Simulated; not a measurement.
`OC(F)(F)Cl` + H₂O → `OC(O)(F)Cl` + H–F at 600 K and 1 bar (formal hydrolysis of a C–F bond).

Calculated with an electronic-structure code (gas phase, PBE0-D4/def2-TZVP geometries, no zero-point term in ΔE). CCSD(T)/CBS adds triple-zeta CCSD(T) − MP2 to the extrapolated MP2 energy (def2 sets, frozen cores). This one scheme is used for every species. Each species was taken in one conformer, which may not be the lowest.

```
     species  CCSD(T)/CBS energy (Eh)  H − E (kJ/mol)  S (J/(mol·K))
`OC(F)(F)Cl`               -773.18536           113.8          364.4
         H₂O                -76.37941            76.8          212.8
`OC(O)(F)Cl`               -749.17184           150.4          375.9
         H–F               -100.39570            42.3          194.0
```

H − E and S are ideal-gas, rigid-rotor, harmonic terms from PBE0-D4/def2-TZVP, for one conformer and one mirror image of each species. 1 Eh = 2625.50 kJ/mol, R = 8.31446 J/(mol·K).

Task: By hand: ΔE, ΔH, ΔS and ΔG.

Result: ΔE = (-749.17184) + (-100.39570) − (-773.18536) − (-76.37941) = -0.00277 Eh = -7.3 kJ/mol. Δ(H − E) = 150.4 + 42.3 − 113.8 − 76.8 = 2.1, so ΔH = -5.2 kJ/mol. ΔS = 375.9 + 194.0 − 364.4 − 212.8 = -7.3 J/(mol·K). ΔG = -5.2 − 600 × (-7.3)/1000 = -0.8 kJ/mol.

Task: By hand: the equilibrium constant, and the temperature at which ΔG would vanish if ΔH and ΔS stayed fixed.

Result: log₁₀ K = −ΔG/(RT ln 10) = 0.1. ΔG = 0 at ΔH/ΔS = 712 K, though so small a ΔH makes that figure unsure.

TΔS isn't small against ΔH here. The sign of ΔG lies within the doubt. A doubt of 5 kJ/mol in ΔE shifts log₁₀ K by 0.4 here. Other conformers and mirror images would add mixing entropy, several J/(mol·K) or more a flexible species. These are equilibria of isolated gas molecules and say nothing of rates. Largest T1 diagnostic: 0.011 (customary marks: 0.02 for closed shells, 0.045 for open ones).

Wall times of runs on species here (2 to 7 atoms): PBE0-D4/def2-TZVP relaxation (4 runs), 0.76 to 31 s each; PBE0-D4/def2-TZVP vibrational analysis (4 runs), 0.8 s to 1.9 min each. They ran on 2 threads of Arm Neoverse V1 (where recorded). Some hosts were shared with other jobs. The program was a development build.
